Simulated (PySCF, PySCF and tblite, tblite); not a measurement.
# C2H6O3S: conformers and averaged spectra

Aim: find the conformers of C2H6O3S (`CCS(=O)(=O)O`), weigh them, and average their properties.

Computed with tblite 0.8.0 (tight binding) and PySCF 2.14.0 (DFT, with response routines of our own); each step states its level. Atoms count from 0 throughout.

## Step 1: The molecule as given

12 atoms, charge 0, multiplicity 1; geometry from: MMFF94s geometry.

Bonds of the start (Å): C0–C1 1.53, C0–H6 1.09, C0–H7 1.10, C0–H8 1.09, C1–H10 1.09, C1–H9 1.08, C1–S2 1.78, O5–H11 0.99, S2–O3 1.44, S2–O4 1.45, S2–O5 1.61.

## Step 2: GFN2-xTB relaxation, conformer 1

Job settings and geometry (Å):

```
{"job": {"xc": "GFN2-xTB", "basis": "xTB", "kind": "relax"}, "charge": 0, "multiplicity": 1}
C      1.399700    -0.395600     0.155900
C      0.323200     0.056900    -0.836100
S     -1.160600     0.608100    -0.024400
O     -0.851900     1.561900     1.011700
O     -2.175800     0.879800    -1.021700
O     -1.578700    -0.761200     0.718100
H      1.045000    -1.229700     0.762600
H      1.674600     0.425300     0.839000
H      2.296400    -0.714200    -0.376400
H      0.688600     0.890800    -1.422100
H      0.050000    -0.763100    -1.506000
H     -1.709200    -0.559700     1.673500
```

Command:

```bash
$ OMP_NUM_THREADS=1 python ens_run.py task.json out
```

One launch serves the whole session.

The log of the run:

```text
step      E/eV     max force
  0    -620.02290    1.340
  1    -620.07421    1.023
  2    -620.08722    0.511
  3    -620.09591    0.289
  4    -620.09898    0.149
  5    -620.10108    0.106
  6    -620.10259    0.116
  7    -620.10415    0.115
  8    -620.10561    0.121
  9    -620.10699    0.096
 10    -620.10805    0.103
 11    -620.10871    0.089
 12    -620.10919    0.062
 13    -620.10976    0.072
 14    -620.11059    0.113
 15    -620.11165    0.121
 16    -620.11273    0.107
 17    -620.11365    0.078
 18    -620.11443    0.073
 19    -620.11503    0.079
 20    -620.11545    0.048
 21    -620.11570    0.043
 22    -620.11587    0.036
 23    -620.11587    0.036
 24    -620.11594    0.027
 25    -620.11607    0.037
 26    -620.11612    0.031
 27    -620.11620    0.035
 28    -620.11632    0.042
 29    -620.11640    0.036
 30    -620.11652    0.036
 31    -620.11666    0.033
 32    -620.11683    0.038
 33    -620.11702    0.045
 34    -620.11721    0.043
 35    -620.11740    0.050
 36    -620.11760    0.043
 37    -620.11777    0.028
 38    -620.11789    0.026
 39    -620.11797    0.019
 40    -620.11803    0.019
 41    -620.11807    0.018
 42    -620.11810    0.015
 43    -620.11814    0.019
 44    -620.11818    0.019
 45    -620.11822    0.018
 46    -620.11825    0.016
 47    -620.11827    0.012
 48    -620.11828    0.013
 49    -620.11830    0.011
 50    -620.11832    0.010
 51    -620.11834    0.010
 52    -620.11835    0.009
 53    -620.11837    0.010
 54    -620.11838    0.008
 55    -620.11839    0.006
 56    -620.11840    0.006
 57    -620.11840    0.005
 58    -620.11841    0.006
 59    -620.11841    0.003
```

Gain 0.096 eV; displacement 0.09 Å root mean square.

**GFN2-xTB relaxation, conformer 2**

Job settings and geometry (Å):

```
{"job": {"xc": "GFN2-xTB", "basis": "xTB", "kind": "relax"}, "charge": 0, "multiplicity": 1}
C     -1.637700     0.112300     0.042300
C     -0.328700    -0.537000    -0.305900
S      1.061300     0.521500     0.108400
O      1.068100     1.671300    -0.790600
O      1.172100     0.648500     1.547200
O      2.235900    -0.471900    -0.345400
H     -1.705800     0.353400     1.106900
H     -2.471600    -0.545500    -0.203900
H     -1.770800     1.046500    -0.510900
H     -0.203300    -1.469400     0.276000
H     -0.271200    -0.763100    -1.368000
H      2.852800    -0.567100     0.417800
```

The log of the run:

```text
step      E/eV     max force
  0    -619.97775    1.915
  1    -620.05049    1.307
  2    -620.07056    0.668
  3    -620.08561    0.298
  4    -620.08913    0.138
  5    -620.09073    0.128
  6    -620.09260    0.124
  7    -620.09366    0.123
  8    -620.09513    0.151
  9    -620.09676    0.140
 10    -620.09828    0.115
 11    -620.09930    0.078
 12    -620.10011    0.070
 13    -620.10101    0.090
 14    -620.10195    0.087
 15    -620.10274    0.067
 16    -620.10342    0.060
 17    -620.10411    0.079
 18    -620.10475    0.084
 19    -620.10521    0.062
 20    -620.10554    0.053
 21    -620.10587    0.050
 22    -620.10626    0.067
 23    -620.10661    0.065
 24    -620.10685    0.037
 25    -620.10685    0.037
 26    -620.10694    0.029
 27    -620.10708    0.045
 28    -620.10711    0.021
 29    -620.10712    0.013
 30    -620.10715    0.011
 31    -620.10716    0.012
 32    -620.10717    0.008
 33    -620.10717    0.006
 34    -620.10718    0.006
 35    -620.10719    0.007
 36    -620.10719    0.006
 37    -620.10720    0.006
 38    -620.10720    0.006
 39    -620.10721    0.008
 40    -620.10721    0.008
 41    -620.10721    0.005
 42    -620.10722    0.004
 43    -620.10722    0.005
 44    -620.10722    0.008
 45    -620.10723    0.009
 46    -620.10724    0.008
 47    -620.10724    0.009
 48    -620.10726    0.011
 49    -620.10727    0.009
 50    -620.10728    0.007
 51    -620.10728    0.006
 52    -620.10728    0.008
 53    -620.10729    0.008
 54    -620.10729    0.006
 55    -620.10730    0.007
 56    -620.10730    0.007
 57    -620.10731    0.007
 58    -620.10731    0.010
 59    -620.10732    0.010
 60    -620.10733    0.007
 61    -620.10733    0.006
 62    -620.10734    0.005
 63    -620.10734    0.007
 64    -620.10735    0.007
 65    -620.10736    0.006
 66    -620.10736    0.005
 67    -620.10737    0.007
 68    -620.10737    0.007
 69    -620.10738    0.005
 70    -620.10738    0.004
 71    -620.10739    0.004
 72    -620.10739    0.004
 73    -620.10739    0.003
```

Relaxing gained 0.130 eV and moved the atoms by 0.08 Å on average (rms).

GFN2-xTB relaxation, conformer 3:

Job settings and geometry (Å):

```
{"job": {"xc": "GFN2-xTB", "basis": "xTB", "kind": "relax"}, "charge": 0, "multiplicity": 1}
C      1.506000     0.063000     0.287400
C      0.379000    -0.089600    -0.735700
S     -1.187100    -0.452800     0.033000
O     -2.227300    -0.411000    -0.992600
O     -1.068800    -1.541700     0.973800
O     -1.382500     0.918500     0.864400
H      1.621000    -0.838900     0.883400
H      1.302000     0.899000     0.978500
H      2.450500     0.265500    -0.217900
H      0.259800     0.812100    -1.321200
H      0.597500    -0.929300    -1.403300
H     -2.249000     1.304400     0.624200
```

The log of the run:

```text
step      E/eV     max force
  0    -620.00370    1.553
  1    -620.06446    0.875
  2    -620.08182    0.552
  3    -620.09478    0.460
  4    -620.09752    0.188
  5    -620.09907    0.140
  6    -620.10105    0.092
  7    -620.10198    0.107
  8    -620.10408    0.130
  9    -620.10600    0.151
 10    -620.10809    0.137
 11    -620.10957    0.097
 12    -620.11087    0.089
 13    -620.11230    0.124
 14    -620.11377    0.133
 15    -620.11492    0.089
 16    -620.11576    0.069
 17    -620.11652    0.080
 18    -620.11730    0.104
 19    -620.11791    0.079
 20    -620.11825    0.049
 21    -620.11844    0.038
 22    -620.11844    0.038
 23    -620.11852    0.032
 24    -620.11868    0.042
 25    -620.11872    0.033
 26    -620.11877    0.033
 27    -620.11885    0.026
 28    -620.11888    0.020
 29    -620.11893    0.019
 30    -620.11896    0.016
 31    -620.11899    0.022
 32    -620.11902    0.019
 33    -620.11905    0.011
 34    -620.11906    0.010
 35    -620.11908    0.008
 36    -620.11909    0.010
 37    -620.11910    0.011
 38    -620.11911    0.010
 39    -620.11913    0.011
 40    -620.11915    0.013
 41    -620.11917    0.016
 42    -620.11920    0.017
 43    -620.11923    0.016
 44    -620.11926    0.013
 45    -620.11928    0.010
 46    -620.11929    0.009
 47    -620.11931    0.012
 48    -620.11932    0.011
 49    -620.11933    0.007
 50    -620.11934    0.005
 51    -620.11934    0.007
 52    -620.11935    0.007
 53    -620.11935    0.005
 54    -620.11935    0.004
 55    -620.11935    0.005
 56    -620.11936    0.006
 57    -620.11936    0.005
 58    -620.11936    0.004
```

Gain 0.116 eV; displacement 0.09 Å root mean square.

## Step 3: DFT optimisation, start 1: PBE0-D3(BJ)/def2-SVP

Job settings and geometry (Å):

```
{"job": {"kind": "geom", "xc": "PBE0", "basis": "def2-SVP", "d3": "d3bj", "grid": 1, "maxiter": 40}, "charge": 0, "multiplicity": 1}
C      1.371100    -0.374945     0.159732
C      0.348019     0.010310    -0.878648
S     -1.117998     0.600630    -0.018171
O     -0.768608     1.523806     1.019703
O     -2.116385     0.979982    -0.962632
O     -1.586484    -0.762759     0.720728
H      1.031739    -1.244629     0.716640
H      1.500871     0.453175     0.852426
H      2.330085    -0.607186    -0.298390
H      0.673250     0.834054    -1.506150
H      0.011240    -0.818295    -1.491205
H     -1.675632    -0.594830     1.659941
```

The log of the run:

```text
step   0  E = -702.80653140  max force = 0.024187
step   1  E = -702.81028149  max force = 0.004659
step   2  E = -702.81048598  max force = 0.002639
step   3  E = -702.81052383  max force = 0.000597
step   4  E = -702.81054794  max force = 0.001125
step   5  E = -702.81057556  max force = 0.002456
step   6  E = -702.81060860  max force = 0.002484
step   7  E = -702.81063311  max force = 0.001006
step   8  E = -702.81064190  max force = 0.000221
optimisation converged
```

Run time: 44 s. Hardware: 1 thread of Arm Neoverse V1, shared host; peak memory 0.52 GiB.

Relaxing gained 0.112 eV and moved the atoms by 0.09 Å on average (rms).

## Step 4: DFT optimisation, start 2: PBE0-D3(BJ)/def2-SVP

Job settings and geometry (Å):

```
{"job": {"kind": "geom", "xc": "PBE0", "basis": "def2-SVP", "d3": "d3bj", "grid": 1, "maxiter": 40}, "charge": 0, "multiplicity": 1}
C     -1.620479     0.132655     0.034877
C     -0.352729    -0.612919    -0.309291
S      1.007651     0.486931     0.109575
O      0.646310     1.835890    -0.172881
O      1.536738     0.173178     1.402584
O      2.114532    -0.000506    -0.971198
H     -1.621875     0.375646     1.094764
H     -2.504047    -0.459185    -0.195443
H     -1.657046     1.061188    -0.529322
H     -0.216738    -1.513597     0.278893
H     -0.255140    -0.821462    -1.368645
H      2.926420    -0.235359    -0.518819
```

The log of the run:

```text
step   0  E = -702.80361463  max force = 0.029193
step   1  E = -702.79075380  max force = 0.074149
step   2  E = -702.80311894  max force = 0.042542
step   3  E = -702.80731395  max force = 0.014978
step   4  E = -702.80804785  max force = 0.001995
step   5  E = -702.80838009  max force = 0.001364
step   6  E = -702.80907880  max force = 0.005018
step   7  E = -702.80927531  max force = 0.003519
step   8  E = -702.80938947  max force = 0.000863
step   9  E = -702.80939479  max force = 0.000413
optimisation converged
```

It took 50 s on 1 thread of Arm Neoverse V1, shared host; peak memory 0.52 GiB.

The energy fell by 0.157 eV, and the atoms moved 0.33 Å (root mean square).

## Step 5: DFT optimisation, start 3: PBE0-D3(BJ)/def2-SVP

Job settings and geometry (Å):

```
{"job": {"kind": "geom", "xc": "PBE0", "basis": "def2-SVP", "d3": "d3bj", "grid": 1, "maxiter": 40}, "charge": 0, "multiplicity": 1}
C      1.459132     0.065409     0.290283
C      0.413841    -0.072576    -0.787611
S     -1.143449    -0.440531     0.037710
O     -2.222248    -0.487825    -0.904299
O     -0.970083    -1.530189     0.938573
O     -1.349429     0.919334     0.894761
H      1.465419    -0.839267     0.892633
H      1.214009     0.903254     0.937526
H      2.449067     0.220844    -0.133442
H      0.250175     0.835234    -1.357941
H      0.604308    -0.906806    -1.455454
H     -2.288426     1.094214     0.970641
```

The log of the run:

```text
step   0  E = -702.80486092  max force = 0.025021
step   1  E = -702.80071654  max force = 0.074462
step   2  E = -702.80812106  max force = 0.031651
step   3  E = -702.80898968  max force = 0.021304
step   4  E = -702.80943596  max force = 0.002233
step   5  E = -702.80944867  max force = 0.000545
step   6  E = -702.80945887  max force = 0.001648
step   7  E = -702.80948637  max force = 0.004540
step   8  E = -702.80956291  max force = 0.009903
step   9  E = -702.80968465  max force = 0.008797
step  10  E = -702.80990925  max force = 0.002431
step  11  E = -702.80993206  max force = 0.003885
step  12  E = -702.81003943  max force = 0.001407
step  13  E = -702.81009405  max force = 0.000567
step  14  E = -702.81011907  max force = 0.000967
step  15  E = -702.81014956  max force = 0.001184
step  16  E = -702.81015797  max force = 0.000431
optimisation converged
```

Run time: 85 s. Hardware: 1 thread of Arm Neoverse V1, shared host; peak memory 0.52 GiB.

Gain 0.144 eV; displacement 0.16 Å root mean square.

## Step 6: Shieldings, conformer 1: PBE0/pcSseg-1 in chloroform

Job settings and geometry (Å):

```
{"job": {"xc": "PBE0", "basis": "pcSseg-1", "solvent": "chloroform", "kind": "nmr", "pop": true}, "charge": 0, "multiplicity": 1}
C      1.409085    -0.571852     0.239907
C      0.344735    -0.054453    -0.701057
S     -1.029637     0.705626     0.142214
O     -0.540652     1.641785     1.142835
O     -2.013093     1.097555    -0.840412
O     -1.615196    -0.578712     0.960166
H      1.005876    -1.359703     0.891860
H      1.797891     0.240355     0.869946
H      2.243457    -0.997423    -0.335660
H      0.710619     0.749618    -1.358566
H     -0.101902    -0.833568    -1.336099
H     -1.582758    -0.344565     1.900528
```

The log of the run:

```text
coarse grid: 10776 points
cycle   1  E = -702.8072613479  dE =  1.428e+00  |g| = 1.195e+00  |ddm| = 3.271e+00
cycle   2  E = -702.3734302753  dE =  4.338e-01  |g| = 1.970e+00  |ddm| = 2.164e+00
cycle   3  E = -703.0510038179  dE = -6.776e-01  |g| = 1.926e-01  |ddm| = 1.474e+00
cycle   4  E = -703.0574570471  dE = -6.453e-03  |g| = 7.748e-02  |ddm| = 1.765e-01
cycle   5  E = -703.0584272118  dE = -9.702e-04  |g| = 2.106e-02  |ddm| = 5.461e-02
cycle   6  E = -703.0585191190  dE = -9.191e-05  |g| = 4.054e-03  |ddm| = 1.741e-02
cycle   7  E = -703.0585224170  dE = -3.298e-06  |g| = 1.204e-03  |ddm| = 3.707e-03
final grid: 100024 points
cycle   8  E = -703.1266670962  dE = -2.246e-05  |g| = 1.154e-02  |ddm| = 2.316e-02
cycle   9  E = -703.1266433797  dE =  2.372e-05  |g| = 1.588e-02  |ddm| = 1.990e-02
cycle  10  E = -703.1266931462  dE = -4.977e-05  |g| = 1.885e-03  |ddm| = 1.183e-02
cycle  11  E = -703.1266937863  dE = -6.401e-07  |g| = 3.072e-04  |ddm| = 1.499e-03
cycle  12  E = -703.1266938006  dE = -1.435e-08  |g| = 1.479e-04  |ddm| = 2.914e-04
cycle  13  E = -703.1266938044  dE = -3.770e-09  |g| = 3.545e-05  |ddm| = 1.113e-04
cycle  14  E = -703.1266938046  dE = -2.226e-10  |g| = 1.079e-05  |ddm| = 2.811e-05
converged SCF energy = -703.1266938046

GIAO shielding tensors (ppm)
atom      isotropic    diamagn.    paramagn.     s11        s22        s33       span
  0 C      174.966     248.854     -73.889    165.213    172.294    187.390     22.178
  1 C      131.497     256.446    -124.948    100.349    122.187    171.956     71.607
  2 S      155.727    1051.115    -895.388     23.947    131.886    311.347    287.401
  3 O      107.846     401.878    -294.032     45.873    123.062    154.602    108.729
  4 O       95.970     399.126    -303.157     56.824     98.144    132.942     76.117
  5 O      129.703     396.039    -266.336     38.114     63.750    287.244    249.130
  6 H       29.868      30.394      -0.526     25.470     28.914     35.221      9.751
  7 H       29.827      30.235      -0.408     25.334     28.705     35.443     10.109
  8 H       29.857      28.351       1.506     25.327     26.770     37.473     12.146
  9 H       28.252      30.679      -2.427     24.106     28.040     32.611      8.504
 10 H       28.075      31.073      -2.998     24.062     27.819     32.345      8.284
 11 H       26.293      30.538      -4.245     21.594     22.089     35.197     13.603
```

It took 12 s on 1 thread of Arm Neoverse V1, shared host; peak memory 0.77 GiB.

This run: HOMO -9.03 eV, LUMO 1.01 eV; dipole 4.46 D.

(Part 1 of 2 ends here.)
